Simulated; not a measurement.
Job for the program: R-r2SCAN/def2-TZVPPD on CH5N (SMILES CN) with ghost functions, monomers drawn apart or pushed together. Files ending in .json are basis or fitting sets from the Basis Set Exchange.

Input:
```yaml
crystal:
  periodic: [false, false, false]
  atoms:
    - {symbol: C, position_ang: [0.41789694, 0.39042539, 0.46302077]}
    - {symbol: N, position_ang: [-0.36244509, -0.81726267, 0.73830265]}
    - {symbol: H, position_ang: [1.42490951, 0.26215137, 0.86160730]}
    - {symbol: H, position_ang: [-0.03481555, 1.23311760, 0.98713314]}
    - {symbol: H, position_ang: [0.50299301, 0.64915419, -0.59933612]}
    - {symbol: H, position_ang: [0.06952974, -1.63557122, 0.32693966]}
    - {symbol: H, position_ang: [-1.29529510, -0.74310501, 0.35045212]}
basis:
  gaussian:
    orbitals: def2-TZVPPD.json
    ghost_atoms:
      - {symbol: C, position_ang: [1.15177710, 0.13837168, 5.14523701]}
      - {symbol: S, position_ang: [-0.65565288, -0.04393253, 4.99141911]}
      - {symbol: H, position_ang: [1.53985104, 0.85654710, 4.42498215]}
      - {symbol: H, position_ang: [1.34873862, 0.50953615, 6.14953711]}
      - {symbol: H, position_ang: [1.65454476, -0.81912414, 5.02215067]}
      - {symbol: H, position_ang: [-0.64910496, -0.53862524, 3.73016491]}
hamiltonian:
  xc: {name: r2SCAN}
scf: {lower_state_search: off}
```

It printed:

```
WARN dft: RAYON_NUM_THREADS=1 ignored (pool sized by the plan → 1); use --threads N
Functional definition: r2SCAN
these checks for a lower state are left out or cut short: stability, starts, cluster_reference, orbital_swaps, neighbouring_geometries, increment
integrals: 0.25 GiB planned
1327 factors; their error is unknown
mean field: 1.76 GiB planned
mean field evaluation 1: about -2599.4902 eV, gradient 6.3e1 eV
mean field evaluation 2: about -2585.3431 eV, gradient 9.7e1 eV
mean field evaluation 4: about -2607.7827 eV, gradient 6.3e0 eV
mean field evaluation 8: about -2607.8672 eV, gradient 2.5e-2 eV
mean field evaluation 16: about -2607.8452 eV, gradient 1.2e-5 eV
mean field -2607.84516339 eV, -95.8365420938 hartree, gradient 4.1e-6 eV, S^2 0.000000; 0 other end points of the search recorded, 0 dependent functions left out
reference -2607.84517710 eV, -95.8365425974 hartree; 9, 9 occupied and 306, 306 virtual orbitals, 1327 factors
Total energy: -2607.84517710 eV, -95.8365425974 hartree
Checks for a lower state left out: stability, starts, cluster_reference, orbital_swaps, neighbouring_geometries, increment
```

Self-consistency was reached.

Cost: about 5 core-seconds (a rough figure).
